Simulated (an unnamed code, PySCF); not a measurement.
Gas-phase reaction (SMILES): CCCCC=O + 4 C (CH4) → C=O (CH2O) [formaldehyde] + 4 CC (C2H6); bond separation energy.

Geometries: B3LYP-D3(BJ)/def2-TZVP minima from the unnamed code, one conformer each, not searched for the lowest. Valence correlation only, unless marked. Spin-orbit coupling is left out. Non-relativistic. Basis-set limits of correlation are two-point, X^-3; Hartree-Fock from the larger set. The bracket is a focal-point correction in the basis named. Thermal terms are rigid-rotor harmonic-oscillator values from B3LYP-D3(BJ) frequencies (PySCF) at 298.15 K and 1 atm. 1 Eh = 627.5095 kcal/mol.

```tsv
species	E, RI-MP2/CBS(cc-pVTZ,cc-pVQZ)+[CCSD(T)-MP2]/cc-pVTZ (unnamed code) (Eh)	E, r2SCAN-D4/def2-TZVPD (unnamed code + dftd4) (Eh)	H - E (Eh)	G - E (Eh)
CCCCC=O	-271.44686	-271.71350	0.14950	0.10908
C (CH4)	-40.46125	-40.49957	0.04840	0.02728
C=O (CH2O)	-114.39194	-114.48654	0.03033	0.00552
CC (C2H6)	-79.71807	-79.79874	0.07887	0.05302
```

Question: Work out ΔE and ΔH, ΔG, ΔS and the equilibrium constant at 298.15 K at the first level, then ΔH at the second.

Answer: 
1. ΔE = [(-114.39194) + 4×(-79.71807)] - [(-271.44686) + 4×(-40.46125)] = 0.02764 Eh = 17.3 kcal/mol at RI-MP2/CBS(cc-pVTZ,cc-pVQZ)+[CCSD(T)-MP2]/cc-pVTZ.
2. The terms H - E add up to 0.00271 Eh, so ΔH = (0.02764 + (0.00271))×627.5095 = 19.0 kcal/mol.
3. The terms G - E add up to -0.00060 Eh, so ΔG = 17.0 kcal/mol, and ΔS = (0.00271 - (-0.00060))×627509.5/298.15 = 7.0 cal/(mol K).
4. log10 K = -ΔG/(RT ln 10) = -12.5, with RT ln 10 = 1.3642 kcal/mol.
5. At r2SCAN-D4/def2-TZVPD the same steps give ΔE = 19.0 and ΔH = 20.7 kcal/mol, a shift of +1.7 from the first level.
6. Tabulated enthalpies of formation (CCCCC=O -54.6 kcal/mol, CRC Handbook; C (CH4) -17.8 kcal/mol, ATcT 1.112; C=O (CH2O) -26.1 kcal/mol, ATcT 1.112; CC (C2H6) -20.0 kcal/mol, ATcT 1.112) give ΔH = 19.7, so the errors are -0.7 and +1.0 kcal/mol; the tables hold anharmonic motion, scalar relativity, and any other conformers, which both levels lack, and core correlation, which the frozen-core level lacks. G2/97 and CRC values are older and not checked against later work.
